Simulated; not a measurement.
**What a trial cell of TaOs relaxes into**

Computed with DFT PBE, scalar-relativistic, plane waves, PAW. Cutoff 420 eV, Γ-centred k mesh, Gaussian smearing, no spin polarisation in the final step.

TaOs was placed on the FeSi (B20) structure type (P2_13, No. 198), with Ta in place of Fe, Os in place of Si, at a guessed volume.

```
Ta Os
1.0
     4.80113    0.00000    0.00000
     0.00000    4.80113    0.00000
     0.00000    0.00000    4.80113
Ta Os
4 4
Direct
  0.13400 0.13400 0.13400
  0.36600 0.86600 0.63400
  0.63400 0.36600 0.86600
  0.86600 0.63400 0.36600
  0.84450 0.84450 0.84450
  0.65550 0.15550 0.34450
  0.34450 0.65550 0.15550
  0.15550 0.34450 0.65550
```

Steps on the 4×4×4 mesh (8 atoms). 6 of 6 steps are shown, and the free energy counts from the last. Trial steps that were taken back and renewals of the plane-wave basis can be among the rows.

| step | ΔF (meV/atom) | V (Å³/atom) | P (GPa) | largest force component (eV/Å) |
| --- | --- | --- | --- | --- |
| 1 | 695.6 | 13.83 | 78.53 | 1.707 |
| 2 | 76.3 | 15.96 | 15.09 | 0.789 |
| 3 | 21.9 | 16.55 | 3.05 | 0.439 |
| 4 | 2.7 | 16.64 | 1.31 | 0.028 |
| 5 | 2.3 | 16.74 | -0.29 | 0.011 |
| 6 | 0.0 | 16.74 | -0.15 | 0.011 |

Steps on the 8×8×8 mesh (8 atoms). 8 of 10 steps are shown, and the free energy counts from the last.

| step | ΔF (meV/atom) | V (Å³/atom) | P (GPa) | largest force component (eV/Å) |
| --- | --- | --- | --- | --- |
| 1 | 7.1 | 16.74 | -0.13 | 0.045 |
| 2 | 6.6 | 16.71 | 0.56 | 0.038 |
| 3 | 6.0 | 16.77 | -0.05 | 0.052 |
| 4 | 4.7 | 16.88 | 0.05 | 0.128 |
| 5 | 49.5 | 17.23 | 2.16 | 0.908 |
| 6 | 3.1 | 16.92 | -0.41 | 0.073 |
| 7 | 0.2 | 16.99 | 0.17 | 0.027 |
| 10 | 0.0 | 17.01 | 0.00 | 0.003 |

A final relaxation ran on a 8×8×8 mesh. The relaxed crystal, P2_13 (No. 198):

```cif
data_structure
_symmetry_space_group_name_H-M 'P2_13'
_symmetry_Int_Tables_number 198
_cell_length_a 5.1439
_cell_length_b 5.1439
_cell_length_c 5.1439
_cell_angle_alpha 90.000
_cell_angle_beta 90.000
_cell_angle_gamma 90.000
_cell_volume 136.10
loop_
_atom_site_label
_atom_site_type_symbol
_atom_site_symmetry_multiplicity
_atom_site_Wyckoff_symbol
_atom_site_fract_x
_atom_site_fract_y
_atom_site_fract_z
_atom_site_occupancy
Ta1 Ta 4 a 0.15643 0.15643 0.15643 1
Os1 Os 4 a 0.82780 0.82780 0.82780 1
```

```yaml
Volume_per_atom: 17.01 Å³
Density: 18.11 g/cm³
Energy_over_the_elements: -0.05 eV/atom
Gap_on_the_8×8×8_mesh: 0 eV (a metal)
```

The zero of energy is the elements' standard structures at the same level; no fitted shifts are applied.

The final run used a 8×8×8 mesh on its 8-atom cell and 0.10 eV smearing. For metals, differences of a few meV/atom aren't resolved. Spin–orbit coupling is left out.

A structure relaxed within its symmetry needn't be a true minimum.

Cost: 3 runs of about 9.3 core-minutes in all, on Arm Neoverse V1 (shared hosts).